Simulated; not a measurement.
Results of B3LYP (VWN-RPA form) (PAW) for spinel ZnGa₂O₄.

Run with plane-wave cutoff 460 eV, 6×6×6 k mesh, Fermi–Dirac smearing 0.01 eV, scalar-relativistic PAW data made under PBE.

Cell (measured lattice):

```xyz
14
Lattice="0.0000 4.1679 4.1679 4.1679 0.0000 4.1679 4.1679 4.1679 0.0000" Properties=species:S:1:pos:R:3 pbc="T T T"
Zn     0.0000     0.0000     0.0000
Zn     2.0840     2.0840     2.0840
Ga     3.1259     5.2099     3.1259
Ga     5.2099     3.1259     3.1259
Ga     3.1259     3.1259     5.2099
Ga     5.2099     5.2099     5.2099
O      5.1157     3.2201     5.1157
O      7.1996     5.3041     5.3041
O      5.1157     5.1157     3.2201
O      5.3041     7.1996     5.3041
O      3.2201     3.2201     3.2201
O      7.1996     7.1996     7.1996
O      3.2201     5.1157     5.1157
O      5.3041     5.3041     7.1996
```

Q: Give the computed band gap and smallest direct gap on the k points sampled.

A: 
band gap: 4.70 eV (indirect)
smallest direct gap on the k points sampled: 4.90 eV

Note: cell and atoms aren't relaxed at this level (largest force component 0.10 eV/Å, pressure 4.9 GPa).

Spin–orbit coupling is not included.

Computed values are for the static lattice.
